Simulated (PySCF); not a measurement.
One formula, C5H6, several structures.

PySCF, PBE0/def2-SVPD, density fitting, gas phase; each molecule at its own PBE0-D3(BJ)/def2-SVP geometry, one conformer. Singlet excitations by full TDDFT with frozen cores, triplets by Tamm–Dancoff TDDFT and ionisation energies by ΔSCF, from the lowest of the holes tried. 

Torsions of the conformers computed, which needn't be the lowest (atom-mapped SMILES):
- `[CH2:1]=[CH:2][C:3]1=[CH:4][CH2:5]1`: C1–C2–C3–C4 180°
- `[CH2:1]=[CH:2][CH:3]1[CH:4]=[CH:5]1`: C1–C2–C3–C4 -150°

Reference: `C#C/C=C\C`, with HOMO energy -6.85 eV, LUMO energy -0.78 eV, lowest singlet excitation 5.41 eV, lowest triplet excitation 3.34 eV, mean polarisability 62.9 au, dipole moment 0.88 D and vertical ionisation energy 8.88 eV.

Changes against it:

| molecule | Δ electronic energy (kcal/mol) | Δ HOMO energy (eV) | Δ LUMO energy (eV) | Δ lowest singlet excitation (eV) | Δ lowest triplet excitation (eV) | Δ mean polarisability (au) | Δ dipole moment (D) | Δ vertical ionisation energy (eV) |
| --- | --- | --- | --- | --- | --- | --- | --- | --- |
| C#CC1CC1 | +5.4 | -0.37 | +1.44 | +0.74 | +1.79 | -5.7 | +0.08 | +0.48 |
| CC=C1C=C1 | +17.7 | +1.18 | +0.22 | -1.47 | -0.35 | -3.1 | +0.95 | -1.16 |
| C1=C[C@H]2C[C@@H]12 | +7.2 | +0.42 | +0.67 | -0.31 | +0.08 | -9.5 | -0.43 | -0.29 |
| C=CC1C=C1 | +17.3 | -0.05 | +0.36 | -0.09 | +0.67 | -3.3 | +0.06 | +0.09 |

Rows whose labels were lost:

```tsv
row	Δ electronic energy (kcal/mol)	Δ HOMO energy (eV)	Δ LUMO energy (eV)	Δ lowest singlet excitation (eV)	Δ lowest triplet excitation (eV)	Δ mean polarisability (au)	Δ dipole moment (D)	Δ vertical ionisation energy (eV)
P	+10.7	+1.09	+0.56	-0.99	+0.04	-2.3	+1.71	-1.06
Q	+4.4	+0.13	-0.61	-1.26	-0.69	+11.1	-0.12	-0.22
R	+11.7	+0.24	-0.37	-0.32	-0.47	-0.1	-0.33	-0.27
```

Q: Which row belongs to which of `C=CC1=CC1`, `C=C=C=CC` and `C=C1C=C1C`?

A: P = `C=C1C=C1C`, Q = `C=C=C=CC` and R = `C=CC1=CC1`. P and Q are told apart most clearly by the mean polarisability (-2.3 against +11.1 au); P and R are told apart most clearly by the dipole moment (+1.71 against -0.33 D); Q and R are told apart most clearly by the mean polarisability (+11.1 against -0.1 au).

Q: Which row has the smallest HOMO–LUMO gap and which the largest, and does the HOMO or the LUMO shift more there?

A: Smallest, counted from the reference: `CC=C1C=C1`, -0.96 eV (HOMO +1.18, LUMO +0.22), the larger shift being that of the HOMO. Largest: `C#CC1CC1`, +1.81 eV (HOMO -0.37, LUMO +1.44), the larger shift being that of the LUMO.

Timing: 8 timed runs behind this (TDDFT PBE0/def2-SVPD; inputs of 11 atoms) took 16 to 66 s of wall time each (median 35 s), on one thread of Arm Neoverse V1 (where recorded). Some hosts were shared with other jobs.
